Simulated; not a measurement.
A run for the program: R-CCSD(T)/aug-cc-pV(D+d)Z on SiH4 (SMILES [SiH4]). Files ending in .json are basis or fitting sets from the Basis Set Exchange.

Input:
```yaml
crystal:
  periodic: [false, false, false]
  atoms:
    - {symbol: Si, position_ang: [0.07789432, 0.11017573, 0.28409625]}
    - {symbol: H, position_ang: [-1.12810851, -0.52551702, 0.86186070]}
    - {symbol: H, position_ang: [0.30971708, 1.43223084, 0.90175857]}
    - {symbol: H, position_ang: [-0.16681850, 0.30886611, -1.16749327]}
    - {symbol: H, position_ang: [1.25435851, -0.76945553, 0.44246395]}
basis:
  gaussian:
    orbitals: aug-cc-pV_D+d_Z.json
magnetization: {spin_polarized: false}
correlation: {method: ccsd_t, electrons: outside_noble_gas}
scf: {lower_state_search: off}
```

The head of its log:

```
WARN dft: RAYON_NUM_THREADS=1 ignored (pool sized by the plan → 1); use --threads N
Functional definition: HF
these checks for a lower state are left out or cut short: stability, starts, cluster_reference, orbital_swaps, neighbouring_geometries, increment
integrals: 0.04 GiB planned
680 factors; integrals over basis functions are off by at most 8.6e-4 eV
mean field: 0.10 GiB planned
mean field evaluation 1: about -7924.6810 eV, gradient 9.8e0 eV
mean field evaluation 2: about -7924.6802 eV, gradient 9.7e0 eV
mean field evaluation 4: about -7925.3178 eV, gradient 3.2e-1 eV
mean field evaluation 8: about -7925.3187 eV, gradient 1.7e-5 eV
mean field -7925.31873921 eV, -291.2500916919 hartree, gradient 7.8e-7 eV, S^2 0.000000; 0 other end points of the search recorded, 0 dependent functions left out
5 core orbitals not correlated
reference -7925.31873921 eV, -291.2500916919 hartree; 4, 4 occupied and 59, 59 virtual orbitals, 680 factors
```

What total energy does the run end on?

-291.4064 hartree (reference determinant -291.2501, T1 diagnostic 0.011).
